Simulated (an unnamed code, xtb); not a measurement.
**Worked example: C4H6O2 → C4H4O2 + H2**

Species: C4H6O2 (gamma-butyrolactone) `O=C1CCCO1`, singlet; C4H4O2 (2(5H)-Furanone) `O=C1C=CCO1`, singlet; H2 (hydrogen), singlet. 

Shapes, held fixed at every level: PBE0-D4/def2-TZVP. Flexible molecules stand in one conformer, not always the lowest. Programs: unnamed code, xtb 6.7.1, xtb 6.7.1 later snapshot. The zero-point and thermal change to 298 K, harmonic and unscaled (PBE0-D4/def2-TZVP), is -28.9 kJ/mol.

At CCSD(T)/CBS estimate; 1 Eh = 2625.50 kJ/mol:

| species | energy (Eh) |
| --- | --- |
| C4H6O2 | -306.172787 |
| C4H4O2 | -304.944253 |
| H2 | -1.175441 |

**Question.** Work out ΔH(298 K) of the reaction at this level.

**Answer.** 
1. Products less reactants: (-304.944253) + (-1.175441) − [(-306.172787)] = 0.053093 Eh = +139.4 kJ/mol.
2. With the thermal change: +139.4 + (-28.9) = +110.5 kJ/mol.

Other levels give +103.8 (B2PLYP/def2-TZVPP) to +135.8 kJ/mol (SPW92/def2-TZVPP). No measured value is set beside it here. The CBS estimate extrapolates MP2 from def2-TZVPP and def2-QZVPP and adds CCSD(T) − MP2 in the triple-zeta set or, for some species, extrapolates the CCSD(T) correlation energy itself, cores frozen; for H2 it overshoots the exact energy by about 1 mEh.

The unnamed code was a development build.
